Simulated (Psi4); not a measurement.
# CH3ClSi (SMILES C[Si]Cl): HF/cc-pVTZ (sweep point 2), part 2 of 2

Psi4 1.11. Earlier steps stand in the parts before.

## (3) The doublet cation

Input file input.in:

```
memory 1600 MB

molecule mol {
  1 2
  C     -0.79538573     0.71091497    -0.33467050
  Si     0.43123550    -1.21339314     2.40581033
  Cl     3.51054422    -2.89865090     0.58298051
  H      0.66858510     2.01407010    -1.00420046
  H     -2.47308458     1.79505085     0.18916159
  H     -1.26252602    -0.52912331    -1.92638681
  units bohr
  symmetry c1
}

set globals {
  basis     cc-pVTZ
  reference uhf
  puream    true
  scf_type  pk
  maxiter   150
}

energy_value, wavefunction = energy("hf", return_wfn=True)
```

On the command line:

```sh
psi4 input.in input.out -n 1
```

input.out:

```text
Psi4 1.11 release

   => Loading Basis Set <=

    Name: CC-PVTZ
    Role: ORBITAL
    Keyword: BASIS

         ---------------------------------------------------------
                                   SCF
                              UHF Reference
                        1 Threads,   1525 MiB Core
         ---------------------------------------------------------

  ==> Geometry <==

    Molecular point group: c1
    Full point group: C1

    Geometry (in Bohr), charge = 1, multiplicity = 2:

       Center              X                  Y                   Z               Mass
    ------------   -----------------  -----------------  -----------------  -----------------
         C           -2.362525172440     2.294524621705    -1.372443859739    12.000000000000
         SI          -1.135903942440     0.370216511705     1.368036970261    27.976926534650
         CL           1.943404777560    -1.315041248295    -0.454792849739    34.968852682000
         H           -0.898554342440     3.597679751705    -2.041973819739     1.007825032230
         H           -4.040224022440     3.378660501705    -0.848611769739     1.007825032230
         H           -2.829665462440     1.054486341705    -2.964160169739     1.007825032230

  Running in c1 symmetry.

  Rotational constants: A =      0.55321  B =      0.14814  C =      0.11943 [cm^-1]
  Rotational constants: A =  16584.70227  B =   4441.20156  C =   3580.48755 [MHz]
  Nuclear repulsion =  128.153233365116392

  Charge       = 1
  Multiplicity = 2
  Electrons    = 39
  Nalpha       = 20
  Nbeta        = 19

  ==> Algorithm <==

  SCF Algorithm Type is PK.
  DIIS enabled.
  MOM disabled.
  Fractional occupation disabled.
  Guess Type is SAD.
  Energy threshold   = 1.00e-06
  Density threshold  = 1.00e-06
  Integral threshold = 1.00e-12

  ==> Primary Basis <==

  Basis Set: CC-PVTZ
    Blend: CC-PVTZ
    Number of shells: 52
    Number of basis functions: 140
    Number of Cartesian functions: 158
    Spherical Harmonics?: true
    Max angular momentum: 3

  ==> Integral Setup <==

  Using in-core PK algorithm.
   Calculation information:
      Number of atoms:                   6
      Number of AO shells:              52
      Number of primitives:            170
      Number of atomic orbitals:       158
      Number of basis functions:       140

      Integral cutoff                 1.00e-12
      Number of threads:                 1

  Performing in-core PK
  Using 97426770 doubles for integral storage.
  We computed 926068 shell quartets total.
  Whereas there are 950131 unique shell quartets.

  ==> DiskJK: Disk-Based J/K Matrices <==

    J tasked:                  Yes
    K tasked:                  Yes
    wK tasked:                  No
    Memory [MiB]:             1144
    Schwarz Cutoff:          1E-12

  Minimum eigenvalue in the overlap matrix is 1.7720916430E-03.
  Reciprocal condition number of the overlap matrix is 2.6267921620E-04.
    Using symmetric orthogonalization.

  ==> Pre-Iterations <==

  SCF Guess: Superposition of Atomic Densities via on-the-fly atomic UHF (no occupation information).

   -------------------------
    Irrep   Nso     Nmo
   -------------------------
     A        140     140
   -------------------------
    Total     140     140
   -------------------------

  ==> Iterations <==

                        Total Energy        Delta E     RMS |[F,P]|

   @UHF iter SAD:  -787.44522460562132   -7.87445e+02   0.00000e+00
   @UHF iter   1:  -787.69683579414698   -2.51611e-01   2.79723e-03 DIIS/ADIIS
   @UHF iter   2:  -787.78692109134056   -9.00853e-02   1.32821e-03 DIIS/ADIIS
   @UHF iter   3:  -787.80705429502405   -2.01332e-02   2.97588e-04 DIIS/ADIIS
   @UHF iter   4:  -787.80968880498813   -2.63451e-03   9.68663e-05 DIIS
   @UHF iter   5:  -787.81009846570794   -4.09661e-04   4.97742e-05 DIIS
   @UHF iter   6:  -787.81022459652638   -1.26131e-04   2.95088e-05 DIIS
   @UHF iter   7:  -787.81029171734508   -6.71208e-05   1.69922e-05 DIIS
   @UHF iter   8:  -787.81031931139148   -2.75940e-05   6.91831e-06 DIIS
   @UHF iter   9:  -787.81032370395326   -4.39256e-06   2.75752e-06 DIIS
   @UHF iter  10:  -787.81032423628812   -5.32335e-07   1.15961e-06 DIIS
   @UHF iter  11:  -787.81032432028167   -8.39935e-08   5.40366e-07 DIIS
  Energy and wave function converged.

  ==> Post-Iterations <==

   @Spin Contamination Metric:   2.040174102E-02
   @S^2 Expected:                7.500000000E-01
   @S^2 Observed:                7.704017410E-01
   @S   Expected:                5.000000000E-01
   @S   Observed:                5.000000000E-01

    Orbital Energies [Eh]
    ---------------------

    Alpha Occupied:

       1A   -105.056577     2A    -69.141937     3A    -11.462643
       4A    -10.780040     5A     -8.248551     6A     -8.244544
       7A     -8.244497     8A     -6.480453     9A     -4.587862
      10A     -4.581487    11A     -4.578641    12A     -1.315404
      13A     -1.194392    14A     -0.899283    15A     -0.800249
      16A     -0.790460    17A     -0.738584    18A     -0.692242
      19A     -0.682346    20A     -0.640279

    Alpha Virtual:

      21A     -0.221051    22A     -0.106021    23A     -0.050906
      24A      0.002264    25A      0.031280    26A      0.033781
      27A      0.084394    28A      0.109454    29A      0.120038
      30A      0.127313    31A      0.134540    32A      0.167259
      33A      0.180095    34A      0.185508    35A      0.239479
      36A      0.245566    37A      0.265397    38A      0.341548
      39A      0.344572    40A      0.395709    41A      0.417465
      42A      0.431975    43A      0.446763    44A      0.457832
      45A      0.467938    46A      0.514766    47A      0.573207
      48A      0.577265    49A      0.603232    50A      0.650188
      51A      0.674496    52A      0.730390    53A      0.835374
      54A      0.849669    55A      0.867256    56A      0.888519
      57A      0.907086    58A      0.937856    59A      0.937938
      60A      0.971498    61A      1.019689    62A      1.067905
      63A      1.085852    64A      1.117318    65A      1.152071
      66A      1.189245    67A      1.191803    68A      1.223962
      69A      1.236215    70A      1.289752    71A      1.307646
      72A      1.324319    73A      1.350857    74A      1.405475
      75A      1.476719    76A      1.505160    77A      1.609404
      78A      2.051355    79A      2.057034    80A      2.086859
      81A      2.101469    82A      2.110344    83A      2.146956
      84A      2.172753    85A      2.201950    86A      2.202708
      87A      2.229787    88A      2.236887    89A      2.300134
      90A      2.347697    91A      2.354511    92A      2.390808
      93A      2.395741    94A      2.431930    95A      2.520742
      96A      2.558786    97A      2.612043    98A      2.680954
      99A      2.819139   100A      2.854896   101A      2.860804
     102A      2.896600   103A      3.010045   104A      3.070709
     105A      3.110712   106A      3.135566   107A      3.173813
     108A      3.187736   109A      3.398322   110A      3.401450
     111A      3.484623   112A      3.510893   113A      3.531930
     114A      3.556549   115A      3.614262   116A      3.631909
     117A      3.833248   118A      3.849150   119A      3.930317
     120A      4.001520   121A      4.057054   122A      4.077465
     123A      4.168851   124A      4.186222   125A      4.198364
     126A      4.337807   127A      4.673293   128A      4.787918
     129A      4.820430   130A      5.023420   131A      5.146064
     132A      5.150338   133A      5.185829   134A      5.234835
     135A      5.311344   136A      5.356893   137A      5.409328
     138A      5.992188   139A      5.999078   140A     12.834022

    Beta Occupied:

       1A   -105.055128     2A    -69.136049     3A    -11.455071
       4A    -10.778574     5A     -8.244628     6A     -8.244068
       7A     -8.241163     8A     -6.471009     9A     -4.577575
      10A     -4.576489    11A     -4.566396    12A     -1.302595
      13A     -1.164926    14A     -0.846289    15A     -0.788812
      16A     -0.784128    17A     -0.693740    18A     -0.681548
      19A     -0.666998

    Beta Virtual:

      20A     -0.259673    21A     -0.192691    22A     -0.071916
      23A     -0.033417    24A      0.019993    25A      0.034929
      26A      0.036633    27A      0.103043    28A      0.116737
      29A      0.132643    30A      0.142214    31A      0.146799
      32A      0.182154    33A      0.208671    34A      0.213478
      35A      0.247236    36A      0.249914    37A      0.284533
      38A      0.343062    39A      0.353381    40A      0.409858
      41A      0.428536    42A      0.438880    43A      0.453536
      44A      0.464872    45A      0.474681    46A      0.535633
      47A      0.578001    48A      0.584421    49A      0.612671
      50A      0.662839    51A      0.680381    52A      0.747180
      53A      0.849593    54A      0.865997    55A      0.866824
      56A      0.895820    57A      0.919238    58A      0.949592
      59A      0.949879    60A      0.985419    61A      1.021693
      62A      1.073179    63A      1.096420    64A      1.128382
      65A      1.171069    66A      1.201352    67A      1.201533
      68A      1.233868    69A      1.254842    70A      1.297943
      71A      1.319331    72A      1.332574    73A      1.357257
      74A      1.421210    75A      1.481659    76A      1.513184
      77A      1.614251    78A      2.059997    79A      2.063816
      80A      2.104415    81A      2.111958    82A      2.116023
      83A      2.155464    84A      2.179376    85A      2.204227
      86A      2.205146    87A      2.234756    88A      2.241781
      89A      2.301594    90A      2.354716    91A      2.359464
      92A      2.396805    93A      2.402943    94A      2.440546
      95A      2.531788    96A      2.562490    97A      2.615479
      98A      2.688572    99A      2.824989   100A      2.861081
     101A      2.871340   102A      2.897835   103A      3.018457
     104A      3.075699   105A      3.116713   106A      3.141605
     107A      3.185654   108A      3.202389   109A      3.402492
     110A      3.410837   111A      3.488737   112A      3.512444
     113A      3.537663   114A      3.562478   115A      3.617302
     116A      3.634960   117A      3.837712   118A      3.853075
     119A      3.934965   120A      4.004389   121A      4.058649
     122A      4.079795   123A      4.169182   124A      4.187074
     125A      4.199514   126A      4.339369   127A      4.676065
     128A      4.789665   129A      4.822266   130A      5.028320
     131A      5.149738   132A      5.153329   133A      5.188496
     134A      5.237805   135A      5.313981   136A      5.358101
     137A      5.410866   138A      5.995434   139A      6.001288
     140A     12.839016

    Final Occupation by Irrep:
              A
    DOCC [    19 ]
    SOCC [     1 ]
    NA   [    20 ]
    NB   [    19 ]

  @UHF Final Energy:  -787.81032432028167

   => Energetics <=

    Nuclear Repulsion Energy =            128.1532333651163924
    One-Electron Energy =               -1334.4914174831551463
    Two-Electron Energy =                 418.5278597977571167
    Total Energy =                       -787.8103243202815520

  UHF NO Occupations:
  HONO-2 :   18  A 1.9982654
  HONO-1 :   19  A 1.9921304
  HONO-0 :   20  A 1.0000000
  LUNO+0 :   21  A 0.0078696
  LUNO+1 :   22  A 0.0017346
  LUNO+2 :   23  A 0.0001597
  LUNO+3 :   24  A 0.0001578

Computation Completed

Properties will be evaluated at   0.000000,   0.000000,   0.000000 [a0]

Properties computed using the SCF density matrix

 Multipole Moments:

 ------------------------------------------------------------------------------------
     Multipole            Electronic (a.u.)      Nuclear  (a.u.)        Total (a.u.)
 ------------------------------------------------------------------------------------

 L = 1.  Multiply by 2.5417464519 to convert [e a0] to [Debye]
 Dipole X            :          3.2756234           -4.8083688           -1.5327454
 Dipole Y            :         -3.7118431            4.6253043            0.9134612
 Dipole Z            :          3.3695868           -2.6683698            0.7012170
 Magnitude           :                                                    1.9171398

 ------------------------------------------------------------------------------------

	total time  =         23 seconds =       0.38 minutes

    Psi4 run time: 0:00:22.90
```

Wall time 24 s (1 thread of Intel Xeon Platinum 8275CL at 3.00GHz (Skylake/Cascade Lake), shared host); peak memory 1.1 GiB.

## (4) Outcome

What follows sums up all 2 parts.

Level: HF/cc-pVTZ (sweep point 2).

| quantity | value |
| --- | --- |
| singlet CH3ClSi: total energy | -788.10648 Eh |
| singlet CH3ClSi: dipole moment | 1.96 D |
| singlet CH3ClSi: HOMO energy | -9.11 eV |
| singlet CH3ClSi: LUMO energy | 0.72 eV |
| singlet CH3ClSi: HOMO–LUMO gap | 9.83 eV |
| doublet cation: total energy | -787.81032 Eh |
| doublet cation: HOMO energy (highest over α and β) | -17.42 eV |
| doublet cation: LUMO energy (lowest over α and β) | -7.07 eV |
| doublet cation: ⟨S²⟩ | 0.770 |
| vertical ionisation energy (to the doublet cation) | 8.059 eV |

In words: The vertical ionisation energy comes to 8.06 eV (186 kcal/mol). −ε(HOMO) before ionisation, 9.11 eV, is 1.05 eV above this ionisation energy.
